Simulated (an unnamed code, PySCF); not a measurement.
Species: SO2 (charge 0, triplet). This is an excited triplet: at this geometry the singlet lies 2.83 eV lower at wB97M-V/def2-TZVPD. 
Structure (B3LYP-D3(BJ)/def2-TZVP (unnamed code) minimum search):
```
S
O 1 1.5003
O 1 1.5003 2 125.56
```
Charge 0, spin multiplicity 3.

Dipole moments at this geometry, in debye (magnitudes).

```json
[
 {"level": "PBE/def2-TZVPD", "program": "PySCF", "dipole (D)": "1.00"},
 {"level": "M06-L/def2-TZVPD", "program": "PySCF", "dipole (D)": "1.00"},
 {"level": "B3LYP/def2-TZVPD", "program": "unnamed code", "dipole (D)": "1.14"},
 {"level": "r2SCANh/def2-TZVPD", "program": "unnamed code", "dipole (D)": "1.11"},
 {"level": "PW6B95/def2-TZVPD", "program": "PySCF", "dipole (D)": "1.16"},
 {"level": "CCSD(T)/aug-cc-pV(D+d)Z", "program": "unnamed code", "dipole (D)": "1.18"}
]
```
